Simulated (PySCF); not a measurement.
## A survey of ¹⁹F NMR shifts

- GIAO PBE0/pcSseg-1 shieldings
- PBE0-D3(BJ)/def2-SVP structure
- program: PySCF 2.14
- one computed conformer, relativity neglected, no solvent, fast rotation and ring inversion assumed for equivalent nuclei

Shieldings were converted by a linear fit to measured shifts: ¹⁹F (scatter 6.9 ppm rms, 7.8 ppm with the 5 outliers that the fit left out vs CFCl3, solution or neat liquid, with a term for F on sp3 carbon). A few per cent of atoms miss by over 2 rms, more outside the fitted compound classes.

Task: Give the ¹⁹F shifts of `F/C=C/C(F)F`, `CC(F)=C(F)F`.

Result: 
| compound | environment | δ (ppm) |
| --- | --- | --- |
| [F:1]/[CH:2]=[CH:3]/[CH:4]([F:5])[F:6] | F1: vinylic fluorine | -111.9 |
| [F:1]/[CH:2]=[CH:3]/[CH:4]([F:5])[F:6] | F5/6: fluorine of a CF2 group (×2) | -119.7 |
| [CH3:1][C:2]([F:3])=[C:4]([F:5])[F:6] | F6: vinylic fluorine | -106.6 |
| [CH3:1][C:2]([F:3])=[C:4]([F:5])[F:6] | F5: vinylic fluorine | -124.6 |
| [CH3:1][C:2]([F:3])=[C:4]([F:5])[F:6] | F3: vinylic fluorine | -177.6 |

Task: Order these by ¹⁹F shift, lowest first.
A. FCC#C[SiH2]n1cccc1
B. F[C@H]1CC[SiH2]1
C. C=C(F)F

Result: A (-223.8 ppm, fluorine on an sp3 carbon), B (-193.0 ppm, fluorine on an sp3 carbon), C (-75.0 ppm, vinylic fluorine).

Timing: 5 timed runs behind this (PBE0/pcSseg-1 NMR shielding; inputs of 6 to 18 atoms) took 3.1 s to 2 min of wall time each (median 8.4 s), on one thread of Arm Neoverse V1 or Intel Xeon at 2.5 GHz (where recorded). Some hosts were shared with other jobs.
